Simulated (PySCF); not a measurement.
Isomers of C4H6N2, mass 82.053 u with the commonest isotopes. Theory: PBE0-D3(BJ)/def2-SVP geometry optimisation, gas phase in PySCF. One conformer each, none proved a minimum here; rigid rotors.

**Question.** Order these by rotational constant A, largest first.
A. `[CH3:1]/[N:2]=[CH:3]/[CH2:4][C:5]#[N:6]` with N2–C3–C4–C5 126°
B. `[CH2:1]=[C:2]([C:3]#[N:4])[CH2:5][NH2:6]` with C1–C2–C5–N6 123°, C2–C5–N6–H -54° and 65°
C. `Cc1ncc[nH]1`
D. `Cn1ccnc1`

**Answer.** A (14034 MHz), D (9229 MHz), C (8939 MHz), B (4589 MHz).

**Question.** Order these by rotational constant C, smallest first.
A. `CN1C=CN=C1`
B. `[CH3:1]/[N:2]=[CH:3]/[CH2:4][C:5]#[N:6]` with N2–C3–C4–C5 126°
C. `[CH2:1]=[C:2]([C:3]#[N:4])[CH2:5][NH2:6]` with C1–C2–C5–N6 123°, C2–C5–N6–H -54° and 65°
D. `n1cc(C)[nH]c1`

**Answer.** B (1463 MHz), C (2056 MHz), D (2564 MHz), A (2652 MHz).

**Question.** Order these by rotational constant B, smallest first.
A. `CC1=CN=CN1`
B. `Cn1ccnc1`
C. `[CH3:1]/[N:2]=[CH:3]/[CH2:4][C:5]#[N:6]` with N2–C3–C4–C5 126°
D. `[CH2:1]=[C:2]([C:3]#[N:4])[CH2:5][NH2:6]` with C1–C2–C5–N6 123°, C2–C5–N6–H -54° and 65°
E. `Cn1cccn1`

**Answer.** C (1550 MHz), D (3260 MHz), A (3491 MHz), B (3635 MHz), E (3756 MHz).

| SMILES | point group | Ia (u·Å²) | Ib (u·Å²) | Ic (u·Å²) | κ | μa (D) | μb (D) | μc (D) |
| --- | --- | --- | --- | --- | --- | --- | --- | --- |
| Cn1ccnc1 | – | 54.76 | 139.04 | 190.57 | -0.70 | 3.96 | 1.04 | 0.00 |
| Cc1cnc[nH]1 | Cs | 55.49 | 144.77 | 197.07 | -0.72 | 2.69 | 2.99 | 0.00 |
| Cc1ncc[nH]1 | Cs | 56.53 | 139.52 | 192.86 | -0.68 | 0.57 | 3.63 | 0.00 |
| Cn1cccn1 | near Cs | 55.87 | 134.56 | 187.20 | -0.67 | 1.34 | 1.97 | 0.01 |
| C/N=C/CC#N | C1 | 36.01 | 326.12 | 345.46 | -0.99 | 3.17 | 1.39 | 1.32 |
| Cc1cc[nH]n1 | near Cs | 56.14 | 143.10 | 196.08 | -0.70 | 1.75 | 0.78 | 0.00 |
| C=C(C#N)CN | C1 | 110.13 | 155.03 | 245.80 | -0.05 | 1.81 | 2.52 | 0.46 |

Timing: 7 timed runs behind this (PBE0-D3(BJ)/def2-SVP geometry optimisation; inputs of 12 atoms) needed 24 to 75 s of wall time each (median 36 s), on one thread of Arm Neoverse V1 (where recorded). Some hosts were shared with other jobs.
